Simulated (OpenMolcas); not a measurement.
# SiNH4O− (SMILES N[SiH-]O): a chain of runs

Aim: a single-point energy (HF/ANO-L-MB), then the energy (CASSCF(2,2)/ANO-L-VTZP), then a single-point energy (CASPT2[IPEA 0](2,2)/ANO-L-VTZP), then energy and forces (CASSCF(2,2)/ANO-L-VTZP) of SiNH4O−. 

The results are computed with OpenMolcas 26.06.

1 further run of the same task is left out (for a known fault of the program).

## 1. Starting point

SiNH4O−: 7 atoms, total charge -1, spin state singlet. SMILES: `N[SiH-]O`. The shape is that of a GFN2-xTB optimisation. This is one conformer, not always the lowest.

Bond lengths: N1–Si2 1.835 Å, Si2–O3 1.697 Å, N1–H4 1.017 Å, N1–H5 1.016 Å, Si2–H6 1.554 Å, O3–H7 0.962 Å. Angles: N1–Si2–O3 100.2°, N1–Si2–H6 94.0°, O3–Si2–H6 101.8°, Si2–N1–H4 110.5°, Si2–N1–H5 109.5°, Si2–O3–H7 113.4°, H4–N1–H5 105.9°.

## 2. The energy at HF/ANO-L-MB (run 1)

Input file step1.input:

```
>>> EXPORT MOLCAS_PRINT=2

&GATEWAY
  COORD
  7
  bohr
  N     -1.77681499     0.15180170    -0.92587131
  Si     0.77129172     1.18107883     1.18799523
  O      3.26070353    -0.34311757    -0.14150269
  H     -1.66573689     1.06918814    -2.61010862
  H     -3.47197491     0.64199666    -0.17119029
  H      0.01387059    -0.66724340     3.34118697
  H      2.86867985    -2.03372326    -0.68050927
  BASIS = ANO-L-MB
  GROUP = NoSym

&SEWARD

&SCF
  CHARGE = -1
  PRORBITALS = 0
```

Started as:

```bash
$ export MOLCAS_MEM=1860
$ pymolcas step1.input > step1.log
```

Log:

```text
--- Start Module: gateway ---
[...]
--- Stop Module: gateway /rc=_RC_ALL_IS_WELL_ ---
--- Start Module: seward ---
[...]
      Basis functions           23
--- Stop Module: seward /rc=_RC_ALL_IS_WELL_ ---
[...]
--- Start Module: scf ---
[...]
       Convergence after  14 Iterations
[...]
::    Total SCF energy                               -420.3642796479
[...]
      Total spin, S                                     0.0000000000
[...]
      Total electronic charge=   34.000000
      Total            charge=   -1.000000
[...]
      Dipole Moment (debye):
      Origin of the operator (angstrom)=    0.3975    0.2448    0.1526
                   X= -8.7645E-01               Y= -7.8466E-01               Z= -1.6996E+00           Total=  2.0670E+00
      Center of Charge (angstrom)
[...]
--- Stop Module: scf /rc=_RC_ALL_IS_WELL_ ---
[...]
```

It took 2.2 s on 1 thread of Arm Neoverse V1, shared host; peak memory 0.37 GiB.

## 3. The energy at CASSCF(2,2)/ANO-L-VTZP (RICD fitting) (run 2)

Input file step2.input:

```
&GATEWAY
Coord
7
bohr
N     -1.77681499     0.15180170    -0.92587131
Si     0.77129172     1.18107883     1.18799523
O      3.26070353    -0.34311757    -0.14150269
H     -1.66573689     1.06918814    -2.61010862
H     -3.47197491     0.64199666    -0.17119029
H      0.01387059    -0.66724340     3.34118697
H      2.86867985    -2.03372326    -0.68050927
Basis=ANO-L-MB
Group=NoSym
&SEWARD
&RASSCF
FileOrb=$CurrDir/step1.ScfOrb
Alter=2
1 11 17
1 18 21
Spin=1
Nactel=2 0 0
Inactive=16
Ras2=2
OrbListing=Nothing
>>> COPY $Project.RunFile RUNFIL1
>>> COPY $Project.RasOrb INPORB
&GATEWAY
Coord
7
bohr
N     -1.77681499     0.15180170    -0.92587131
Si     0.77129172     1.18107883     1.18799523
O      3.26070353    -0.34311757    -0.14150269
H     -1.66573689     1.06918814    -2.61010862
H     -3.47197491     0.64199666    -0.17119029
H      0.01387059    -0.66724340     3.34118697
H      2.86867985    -2.03372326    -0.68050927
Basis=ANO-L-VTZP
Group=NoSym
RICD
&SEWARD
>>> COPY $Project.RunFile RUNFIL2
&EXPBAS
&RASSCF
FileOrb=$Project.ExpOrb
Spin=1
Nactel=2 0 0
Inactive=16
Ras2=2
OrbListing=NoCore
```

Started as:

```bash
$ export MOLCAS_MEM=1860
$ pymolcas step2.input > step2.log
```

Log:

```text
--- Start Module: gateway ---
[...]
      Basis functions           23
[...]
      Number of active orbitals                  2
[...]
      Spin quantum number                      0.0
[...]
      Active orbitals                            2
[...]
      Number of CSFs                             3
[...]
      Number of root(s) required                 1
[...]
      Convergence after 18 iterations
[...]
      printout of CI-coefficients larger than  0.05 for root  1
      energy=    -420.380705
      conf/sym  11     Coeff  Weight
             1  20   0.99514 0.99031
             3  02  -0.09843 0.00969
      Natural orbitals and occupation numbers for root  1
      sym 1:   1.980625   0.019375
      ************************************************************************************************************************
      *                                                    Final results                                                     *
[...]
::    RASSCF root number  1 Total energy:   -420.38070474
[...]
      Basis functions          150
[...]
      Convergence after 14 iterations
[...]
      Natural orbitals and occupation numbers for root  1
      sym 1:   1.981105   0.018895
      ************************************************************************************************************************
      *                                                    Final results                                                     *
[...]
::    RASSCF root number  1 Total energy:   -420.69679168
[...]
      Total electronic charge=   34.000000
      Total            charge=   -1.000000
[...]
      Dipole Moment (debye):
      Origin of the operator (angstrom)=    0.3975    0.2448    0.1526
                   X= -1.2215E+00               Y= -2.5625E+00               Z= -2.4409E+00           Total=  3.7439E+00
      Center of Charge (angstrom)
[...]
```

Wall time 26 s (1 thread of Arm Neoverse V1, shared host); peak memory 0.37 GiB.

## 4. A single-point energy at CASPT2[IPEA 0](2,2)/ANO-L-VTZP (RICD fitting, ipea shift 0 Eh, pt2 variant SS, sigma2 shift 0.3) (run 3)

Input file step3.input:

```
* H4NOSi CASPT2

&gateway
 coord
 7
 bohr
 N     -1.77681499     0.15180170    -0.92587131
 Si     0.77129172     1.18107883     1.18799523
 O      3.26070353    -0.34311757    -0.14150269
 H     -1.66573689     1.06918814    -2.61010862
 H     -3.47197491     0.64199666    -0.17119029
 H      0.01387059    -0.66724340     3.34118697
 H      2.86867985    -2.03372326    -0.68050927
 basis = ANO-L-VTZP
 group = NoSym
 ricd

&seward

&rasscf
 fileorb = $CurrDir/step2.RasOrb
 spin = 1
 nactel = 2 0 0
 inactive = 16
 ras2 = 2
 orblisting = NoCore

&caspt2
 ipea = 0
 sig2 = 0.3
 frozen = 0
```

Started as:

```bash
$ export MOLCAS_MEM=1860
$ pymolcas step3.input > step3.log
```

Log:

```text
--- Start Module: gateway ---
[...]
--- Stop Module: gateway /rc=_RC_ALL_IS_WELL_ ---
[...]
      Basis functions          150
[...]
--- Start Module: rasscf ---
[...]
      Number of active orbitals                  2
[...]
      Spin quantum number                      0.0
[...]
      Active orbitals                            2
[...]
      Number of CSFs                             3
[...]
      Number of root(s) required                 1
[...]
      Convergence after  4 iterations
[...]
      printout of CI-coefficients larger than  0.05 for root  1
      energy=    -420.696792
      conf/sym  11     Coeff  Weight
             1  20   0.99526 0.99055
             3  02  -0.09720 0.00945
      Natural orbitals and occupation numbers for root  1
      sym 1:   1.981105   0.018895
      ************************************************************************************************************************
      *                                                    Final results                                                     *
[...]
::    RASSCF root number  1 Total energy:   -420.69679168
[...]
      Total electronic charge=   34.000000
      Total            charge=   -1.000000
[...]
      Dipole Moment (debye):
      Origin of the operator (angstrom)=    0.3975    0.2448    0.1526
                   X= -1.2215E+00               Y= -2.5625E+00               Z= -2.4409E+00           Total=  3.7439E+00
      Center of Charge (angstrom)
[...]
--- Stop Module: rasscf /rc=_RC_ALL_IS_WELL_ ---
[...]
--- Start Module: caspt2 ---
[...]
      E2 (Variational):          -0.6115546219
      Total energy:            -421.3083463037
[...]
      Reference weight:           0.84299
[...]
::    CASPT2 Root  1     Total energy:   -421.30834630
[...]
--- Stop Module: caspt2 /rc=_RC_ALL_IS_WELL_ ---
[...]
```

Wall time 23 s (1 thread of Arm Neoverse V1, shared host); peak memory 0.15 GiB.

## 5. Energy and gradient at CASSCF(2,2)/ANO-L-VTZP (RICD fitting, root 1) (run 4)

Input file step4.input:

```
* H4NOSi CASSCF
&GATEWAY
Coord
7
bohr
N     -1.77681499     0.15180170    -0.92587131
Si     0.77129172     1.18107883     1.18799523
O      3.26070353    -0.34311757    -0.14150269
H     -1.66573689     1.06918814    -2.61010862
H     -3.47197491     0.64199666    -0.17119029
H      0.01387059    -0.66724340     3.34118697
H      2.86867985    -2.03372326    -0.68050927
Basis
ANO-L-VTZP
Group
NoSym
RICD
&SEWARD
&RASSCF
FileOrb
$CurrDir/step2.RasOrb
Spin
1
Nactel
2 0 0
Inactive
16
Ras2
2
OrbListing
NoCore
&ALASKA
```

Started as:

```bash
$ export MOLCAS_MEM=1860
$ pymolcas step4.input > step4.log
```

Log:

```text
--- Start Module: gateway ---
[...]
--- Stop Module: gateway /rc=_RC_ALL_IS_WELL_ ---
[...]
      Basis functions          150
[...]
--- Start Module: rasscf ---
[...]
      Number of active orbitals                  2
[...]
      Spin quantum number                      0.0
[...]
      Active orbitals                            2
[...]
      Number of CSFs                             3
[...]
      Number of root(s) required                 1
[...]
      Convergence after  4 iterations
[...]
      printout of CI-coefficients larger than  0.05 for root  1
      energy=    -420.696792
      conf/sym  11     Coeff  Weight
             1  20   0.99526 0.99055
             3  02  -0.09720 0.00945
      Natural orbitals and occupation numbers for root  1
      sym 1:   1.981105   0.018895
      ************************************************************************************************************************
      *                                                    Final results                                                     *
[...]
::    RASSCF root number  1 Total energy:   -420.69679168
[...]
      Total electronic charge=   34.000000
      Total            charge=   -1.000000
[...]
      Dipole Moment (debye):
      Origin of the operator (angstrom)=    0.3975    0.2448    0.1526
                   X= -1.2215E+00               Y= -2.5625E+00               Z= -2.4409E+00           Total=  3.7439E+00
      Center of Charge (angstrom)
[...]
--- Stop Module: rasscf /rc=_RC_ALL_IS_WELL_ ---
[...]
--- Start Module: alaska ---
[...]
--- Stop Module: alaska /rc=_RC_ALL_IS_WELL_ ---
[...]
```

It took 32 s on 1 thread of Arm Neoverse V1, shared host; peak memory 0.39 GiB.

## 6. Results

| quantity | value |
| --- | --- |
| run 1, HF/ANO-L-MB: total energy | -420.36428 Eh |
| run 1, HF/ANO-L-MB: HOMO energy | -1.34 eV |
| run 1, HF/ANO-L-MB: LUMO energy | 12.72 eV |
| run 1, HF/ANO-L-MB: HOMO–LUMO gap (to an unbound level, set by the basis) | 14.06 eV |
| run 2, CASSCF(2,2)/ANO-L-VTZP: total energy | -420.69679 Eh |
| run 3, CASPT2[IPEA 0](2,2)/ANO-L-VTZP: total energy | -421.30835 Eh |
| run 4, CASSCF(2,2)/ANO-L-VTZP: largest force on an atom | 1.453 eV/Å |

Mulliken charges (run 1, HF/ANO-L-MB) run from -0.92 on N1 to +0.39 on Si2. The largest force (run 4, CASSCF(2,2)/ANO-L-VTZP) is 1.45 eV/Å: the shape isn't a stationary point for this species at this level.
